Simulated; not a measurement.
Species: Br, charge 0, doublet.

Total energies in hartree. Open shells are spin-unrestricted; no spin-orbit coupling. Correlated methods leave the cores frozen (noble-gas shells, and filled d and f shells in the p block). No relativity. Spin-orbit terms, left out, reach several kcal/mol for Br and I, and more for heavier atoms.

```tsv
species	HF/aug-cc-pVTZ	CCSD(T)/aug-cc-pVTZ	HF/aug-cc-pVQZ	CCSD(T)/aug-cc-pVQZ	CCSDT(Q)/aug-cc-pVQZ
1: Br (doublet)	-2572.44550	-2572.60630	-2572.44809	-2572.62327	-2572.62405
2: Br+ (triplet)	-2572.05025	-2572.17844	-2572.05299	-2572.19088	-2572.19154
```

**Question.** Work out the first ionisation energy (Br+ (triplet) against Br (doublet)) in eV: take Hartree-Fock from aug-cc-pVQZ, extrapolate the CCSD(T) correlation energy as X^-3 (X = 3, 4), and add CCSDT(Q) - CCSD(T) in aug-cc-pVQZ. 1 hartree = 27.211 eV.

**Answer.** 
Species 1: correlation (64·(-0.17518) - 27·(-0.16080))/37 = -0.18567; step -0.00078; E1 = -2572.44809 + (-0.18567) + (-0.00078) = -2572.63454
Species 2: correlation (64·(-0.13789) - 27·(-0.12819))/37 = -0.14497; step -0.00066; E2 = -2572.05299 + (-0.14497) + (-0.00066) = -2572.19862
-1·E1 +1·E2 = 0.43592 hartree = 11.86 eV. Measured: 11.81 eV (NIST values in pymatgen's periodic table), between the lowest fine-structure levels. The composite differs from it by +0.05 eV; core, relativistic and spin-orbit terms are not in it.
